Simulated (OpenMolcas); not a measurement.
# A workflow on singlet OH+

Wanted: the energy (UHF/pcseg-0), then the energy (CASSCF(2,2)/pcseg-0), then the energy (CASPT2(2,2)/pcseg-0), then a single-point energy (SC-NEVPT2(2,2)/pcseg-0), then the energy (MRCI(2,2)/pcseg-0) of singlet OH+. 

The calculation is run with OpenMolcas 26.06.

### Step 1. The molecule

OH+ has 2 atoms, charge +1, and is taken as a singlet. SMILES of the parent species: `[OH]`. The shape is that of a GFN2-xTB optimisation. That shape belongs to the parent species and isn't relaxed for this state.

Bond lengths: O1–H2 0.963 Å.

### Step 2. The energy at UHF/pcseg-0 (run 1)

Input file step1.input:

```
* HO Hartree-Fock

&gateway
 baslib
 $CurrDir
 coord
 2
 angstrom
 O        0.411770      -0.131830       0.212430
 H       -0.411770       0.131830      -0.212430
 basis
 pcseg-0
 group
 NoSym

&seward

&scf
 uhf
 charge
 1
 scramble
 0.25
 prorbitals
 1 1
```

The basis set pcseg-0 is read from a file made from the Basis Set Exchange's data (not shown).

On the command line:

```console
$ export MOLCAS_MEM=1860
$ pymolcas step1.input > step1.log
```

Output:

```text
--- Start Module: gateway ---
[...]
--- Stop Module: gateway /rc=_RC_ALL_IS_WELL_ ---
--- Start Module: seward ---
[...]
      Basis functions           11
--- Stop Module: seward /rc=_RC_ALL_IS_WELL_ ---
--- Start Module: scf ---
[...]
       Convergence after  17 Iterations
[...]
::    Total SCF energy                                -74.6919070153
[...]
      Total spin, S                                     0.6180339888
[...]
      Total electronic charge=    8.000000
      Total            charge=    1.000000
[...]
      Dipole Moment (debye):
      Origin of the operator (angstrom)=    0.3630   -0.1162    0.1872
                   X= -2.1697E+00               Y=  6.9464E-01               Z= -1.1193E+00           Total=  2.5383E+00
      Center of Charge (angstrom)
[...]
--- Stop Module: scf /rc=_RC_ALL_IS_WELL_ ---
[...]
```

Wall time 1.9 s (1 thread of Arm Neoverse V1, shared host); peak memory 0.37 GiB.

### Step 3. A single-point energy at CASSCF(2,2)/pcseg-0 (run 2)

Input file step2.input:

```
* HO CASSCF

&gateway
  baslib
  $CurrDir
  coord
  2
  angstrom
  O        0.411770      -0.131830       0.212430
  H       -0.411770       0.131830      -0.212430
  basis
  pcseg-0
  group
  NoSym

&seward

&rasscf
  fileorb
  $CurrDir/step1.UnaOrb
  spin
  1
  nactel
  2 0 0
  inactive
  3
  ras2
  2
  orblisting
  Nothing
```

The basis set pcseg-0 is read from a file made from the Basis Set Exchange's data (not shown).

On the command line:

```console
$ export MOLCAS_MEM=1860
$ pymolcas step2.input > step2.log
```

Output:

```text
--- Start Module: gateway ---
[...]
--- Stop Module: gateway /rc=_RC_ALL_IS_WELL_ ---
--- Start Module: seward ---
[...]
      Basis functions           11
--- Stop Module: seward /rc=_RC_ALL_IS_WELL_ ---
--- Start Module: rasscf ---
[...]
      Number of active orbitals                  2
[...]
      Spin quantum number                      0.0
[...]
      Active orbitals                            2
[...]
      Number of CSFs                             3
[...]
      Number of root(s) required                 1
[...]
      Convergence after  7 iterations
[...]
      printout of CI-coefficients larger than  0.05 for root  1
      energy=     -74.649448
      conf/sym  11     Coeff  Weight
             2  ud   1.00000 1.00000
      Natural orbitals and occupation numbers for root  1
      sym 1:   1.000000   1.000000
      ************************************************************************************************************************
      *                                                    Final results                                                     *
[...]
::    RASSCF root number  1 Total energy:    -74.64944764
[...]
      Total electronic charge=    8.000000
      Total            charge=    1.000000
[...]
      Dipole Moment (debye):
      Origin of the operator (angstrom)=    0.3630   -0.1162    0.1872
                   X= -2.1781E+00               Y=  6.9733E-01               Z= -1.1237E+00           Total=  2.5481E+00
      Center of Charge (angstrom)
[...]
--- Stop Module: rasscf /rc=_RC_ALL_IS_WELL_ ---
[...]
```

Run time: 1.7 s. Hardware: 1 thread of Arm Neoverse V1, shared host; peak memory 0.37 GiB.

### Step 4. The energy at CASPT2(2,2)/pcseg-0 (run 3)

Input file step3.input:

```
>>> EXPORT MOLCAS_PRINT=2
&GATEWAY
BasLib = $CurrDir
Coord
2
angstrom
O        0.411770      -0.131830       0.212430
H       -0.411770       0.131830      -0.212430
Basis = pcseg-0
Group = NoSym
&SEWARD
&RASSCF
FileOrb = $CurrDir/step2.RasOrb
Spin = 1
Nactel = 2 0 0
Inactive = 3
Ras2 = 2
OrbListing = Nothing
&CASPT2
Imaginary = 0.1
Frozen = 1
```

The basis set pcseg-0 is read from a file made from the Basis Set Exchange's data (not shown).

On the command line:

```console
$ export MOLCAS_MEM=1860
$ pymolcas step3.input > step3.log
```

Output:

```text
--- Start Module: gateway ---
[...]
--- Stop Module: gateway /rc=_RC_ALL_IS_WELL_ ---
[...]
      Basis functions           11
[...]
--- Start Module: rasscf ---
[...]
      Number of active orbitals                  2
[...]
      Spin quantum number                      0.0
[...]
      Active orbitals                            2
[...]
      Number of CSFs                             3
[...]
      Number of root(s) required                 1
[...]
      Convergence after  4 iterations
[...]
      printout of CI-coefficients larger than  0.05 for root  1
      energy=     -74.649448
      conf/sym  11     Coeff  Weight
             2  ud   1.00000 1.00000
      Natural orbitals and occupation numbers for root  1
      sym 1:   1.000000   1.000000
      ************************************************************************************************************************
      *                                                    Final results                                                     *
[...]
::    RASSCF root number  1 Total energy:    -74.64944764
[...]
      Total electronic charge=    8.000000
      Total            charge=    1.000000
[...]
      Dipole Moment (debye):
      Origin of the operator (angstrom)=    0.3630   -0.1162    0.1872
                   X= -2.1781E+00               Y=  6.9733E-01               Z= -1.1237E+00           Total=  2.5481E+00
      Center of Charge (angstrom)
[...]
--- Stop Module: rasscf /rc=_RC_ALL_IS_WELL_ ---
--- Start Module: caspt2 ---
[...]
 ###    WARNING: User changed nr of frozen orbitals.                         ###
 ###############################################################################
[...]
      E2 (Variational):          -0.0639922846
      Total energy:             -74.7134399269
[...]
      Reference weight:           0.98458
[...]
::    CASPT2 Root  1     Total energy:    -74.71343993
[...]
--- Stop Module: caspt2 /rc=_RC_ALL_IS_WELL_ ---
[...]
```

Wall time 1.7 s (1 thread of Arm Neoverse V1, shared host); peak memory 0.37 GiB.

### Step 5. A single-point energy at SC-NEVPT2(2,2)/pcseg-0 (run 4)

Input file step4.inp:

```
&GATEWAY
BASLIB = $CurrDir
COORD
2
angstrom
O        0.411770      -0.131830       0.212430
H       -0.411770       0.131830      -0.212430
BASIS = pcseg-0
GROUP = NoSym
&SEWARD
&RASSCF
FILEORB = $CurrDir/step2.RasOrb
SPIN = 1
NACTEL = 2 0 0
INACTIVE = 3
RAS2 = 2
ORBLISTING = Nothing
&CASPT2
SC-NEVPT2
FROZEN = 1
```

The basis set pcseg-0 is read from a file made from the Basis Set Exchange's data (not shown).

On the command line:

```console
$ export MOLCAS_MEM=1860
$ pymolcas step4.inp > step4.log
```

Output:

```text
--- Start Module: gateway ---
[...]
--- Stop Module: gateway /rc=_RC_ALL_IS_WELL_ ---
[...]
      Basis functions           11
[...]
--- Start Module: rasscf ---
[...]
      Number of active orbitals                  2
[...]
      Spin quantum number                      0.0
[...]
      Active orbitals                            2
[...]
      Number of CSFs                             3
[...]
      Number of root(s) required                 1
[...]
      Convergence after  4 iterations
[...]
      printout of CI-coefficients larger than  0.05 for root  1
      energy=     -74.649448
      conf/sym  11     Coeff  Weight
             2  ud   1.00000 1.00000
      Natural orbitals and occupation numbers for root  1
      sym 1:   1.000000   1.000000
      ************************************************************************************************************************
      *                                                    Final results                                                     *
[...]
::    RASSCF root number  1 Total energy:    -74.64944764
[...]
      Total electronic charge=    8.000000
      Total            charge=    1.000000
[...]
      Dipole Moment (debye):
      Origin of the operator (angstrom)=    0.3630   -0.1162    0.1872
                   X= -2.1781E+00               Y=  6.9733E-01               Z= -1.1237E+00           Total=  2.5481E+00
      Center of Charge (angstrom)
[...]
--- Stop Module: rasscf /rc=_RC_ALL_IS_WELL_ ---
--- Start Module: caspt2 ---
[...]
 ###    WARNING: User changed nr of frozen orbitals.                         ###
 ###############################################################################
[...]
      E2 (Variational):          -0.0607831839
[...]
      E2 (Variational):          -0.0607831839
      Total energy:             -74.7102308262
[...]
      Reference weight:           0.98599
[...]
::    SC-NEVPT2 Root  1     Total energy:    -74.71023083
[...]
--- Stop Module: caspt2 /rc=_RC_ALL_IS_WELL_ ---
[...]
```

Run time: 1.7 s. Hardware: 1 thread of Arm Neoverse V1, shared host; peak memory 0.37 GiB.

### Step 6. The energy at MRCI(2,2)/pcseg-0 (run 5)

Input file step5.input:

```
&GATEWAY
 BasLib=$CurrDir
 Coord
 2
 angstrom
 O        0.411770      -0.131830       0.212430
 H       -0.411770       0.131830      -0.212430
 Basis=pcseg-0
 Group=NoSym

&SEWARD

&RASSCF
 FileOrb=$CurrDir/step2.RasOrb
 Spin=1
 Nactel=2 0 0
 Inactive=3
 Ras2=2
 OrbListing=Nothing

&MOTRA
 LumOrb
 Frozen=1

&GUGA
 Electrons=6
 Spin=1
 Inactive=2
 Active=2
 CIAll=1

&MRCI
 SDCI
```

The basis set pcseg-0 is read from a file made from the Basis Set Exchange's data (not shown).

On the command line:

```console
$ export MOLCAS_MEM=1860
$ pymolcas step5.input > step5.log
```

Output:

```text
--- Start Module: gateway ---
[...]
--- Stop Module: gateway /rc=_RC_ALL_IS_WELL_ ---
[...]
      Basis functions           11
[...]
      Number of active orbitals                  2
[...]
      Spin quantum number                      0.0
[...]
      Active orbitals                            2
[...]
      Number of CSFs                             3
[...]
      Number of root(s) required                 1
[...]
      Convergence after  4 iterations
[...]
      printout of CI-coefficients larger than  0.05 for root  1
      energy=     -74.649448
      conf/sym  11     Coeff  Weight
             2  ud   1.00000 1.00000
      Natural orbitals and occupation numbers for root  1
      sym 1:   1.000000   1.000000
      ************************************************************************************************************************
      *                                                    Final results                                                     *
[...]
::    RASSCF root number  1 Total energy:    -74.64944764
[...]
      Dipole Moment (debye):
      Origin of the operator (angstrom)=    0.3630   -0.1162    0.1872
                   X= -2.1781E+00               Y=  6.9733E-01               Z= -1.1237E+00           Total=  2.5481E+00
      Center of Charge (angstrom)
[...]
      *** WARNING: Default frozen orbitals is overwritten by user input.
      *** Default values:   1
[...]
--- Start Module: guga ---
[...]
--- Stop Module: guga /rc=_RC_ALL_IS_WELL_ ---
--- Start Module: mrci ---
[...]
       (But an ACPF correction will be computed)
       USE THE DEFAULT ACPF G-VALUE GFAC=  0.33333333333333331
[...]
                      CI ENERGY:   -74.71925097
[...]
                ACPF CORRECTION:    -0.00091043
[...]
      Total electronic charge=    8.000000
      Total            charge=    1.000000
[...]
     ACPF CORRECTION:     -0.00091043
[...]
  CI State   1     Total energy:    -74.71925097     QDav:     -0.00137460     QACPF:     -0.00091043
[...]
--- Stop Module: mrci /rc=_RC_ALL_IS_WELL_ ---
[...]
```

Run time: 1.8 s. Hardware: 1 thread of Arm Neoverse V1, shared host; peak memory 0.37 GiB.

### Step 7. Summary of results

| quantity | value |
| --- | --- |
| run 1, UHF/pcseg-0: total energy | -74.69191 Eh |
| run 1, UHF/pcseg-0: HOMO energy | -32.08 eV |
| run 1, UHF/pcseg-0: LUMO energy | -10.84 eV |
| run 1, UHF/pcseg-0: HOMO–LUMO gap | 21.24 eV |
| run 1, UHF/pcseg-0: ⟨S²⟩ | 1.000 |
| run 2, CASSCF(2,2)/pcseg-0: total energy | -74.64945 Eh |
| run 3, CASPT2(2,2)/pcseg-0: total energy | -74.71344 Eh |
| run 4, SC-NEVPT2(2,2)/pcseg-0: total energy | -74.71023 Eh |
| run 5, MRCI(2,2)/pcseg-0: total energy | -74.71925 Eh |

**Reading.** ⟨S²⟩ (run 1, UHF/pcseg-0) is 1.00 where a pure singlet has 0.00: the reference is spin-contaminated.
